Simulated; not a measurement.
## What a trial cell of TiSn relaxes into

The calculation used DFT PBE, scalar-relativistic, plane waves, PAW. Cutoff 420 eV, Γ-centred k mesh, Gaussian smearing, no spin polarisation in the final step.

The start puts TiSn on the AuCd (B19) structure type (Pmma, No. 51), with Ti in place of Cd, Sn in place of Au, at a guessed volume.

```yaml
crystal:
  lattice:
    - [4.92626, 0.00000, 0.00000]
    - [0.00000, 3.26002, 0.00000]
    - [0.00000, 0.00000, 5.02975]
  atoms:
    - { symbol: Ti, position: [0.75000, 0.00000, 0.68700] }
    - { symbol: Ti, position: [0.25000, 0.00000, 0.31300] }
    - { symbol: Sn, position: [0.75000, 0.50000, 0.18800] }
    - { symbol: Sn, position: [0.25000, 0.50000, 0.81200] }
```

Cell and atoms relax at zero pressure; the relaxation can't lower the symmetry of the start. After a coarse first stage the cell is made exact in the group found at 0.06 Å.

The zero of energy is the elements' standard structures at the same level; no fitted shifts are applied.

(1) Describe the relaxed structure.

(2) What are its volume, energy, density and gap?

Answers

(1) It keeps Pmma (No. 51). The result has the AuCd (B19) structure. Conventional cell: a = 5.216 Å, b = 3.024 Å, c = 5.068 Å. Ti has 8 Sn at 2.88–3.12 Å and 4 Ti at 3.02–3.08 Å; Sn is coordinated by 8 Ti at 2.88–3.12 Å and 4 Sn at 3.02–3.16 Å.

```xyz
4
Lattice="5.2155 0.0000 0.0000 0.0000 3.0243 0.0000 0.0000 0.0000 5.0677" Properties=species:S:1:pos:R:3 pbc="T T T"
Ti    3.9117    0.0000    3.3513
Ti    1.3039    0.0000    1.7163
Sn    3.9117    1.5122    0.8951
Sn    1.3039    1.5122    4.1726
```

(2) The volume per atom is 19.98 Å³, the density is 6.92 g/cm³ and the energy over the elements is -0.14 eV/atom. The gap on the 10×16×10 mesh is 0 eV (a metal).

The final run used a 10×16×10 mesh on its 4-atom cell and 0.10 eV smearing. For metals, differences of a few meV/atom aren't resolved. Symmetry constrained the relaxation, so the result can be a saddle point.

Cost: 3 runs of about 4.9 core-minutes in all, on Arm Neoverse V2 (shared hosts).